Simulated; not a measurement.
System: rock-salt CaTe. Method: r²SCANh (plane waves, PAW).

Run with plane-wave cutoff 520 eV, 8×8×8 k mesh, Fermi–Dirac smearing 0.01 eV, scalar-relativistic PAW data made under PBE.

The cell is scaled about its equilibrium volume:

| V (Å³/atom) | P (GPa) | direct gap at Γ (eV) | smallest gap on the k mesh (eV) |
|---|---|---|---|
| 30.801 | 2.33 | 3.994 | 2.313 |
| 31.298 | 1.56 | 4.014 | 2.364 |
| 32.422 | 0.02 | 4.052 | 2.468 |
| 33.233 | -0.93 | 4.074 | 2.536 |
| 34.044 | -1.77 | 4.065 | 2.598 |

The fundamental gap (2.47 eV at the equilibrium volume, on the SCF mesh) lies elsewhere than Γ–Γ.

Spin–orbit coupling is not included; with these elements it can move the gap by several tenths of an eV or more.

The program is a code for electronic structure.
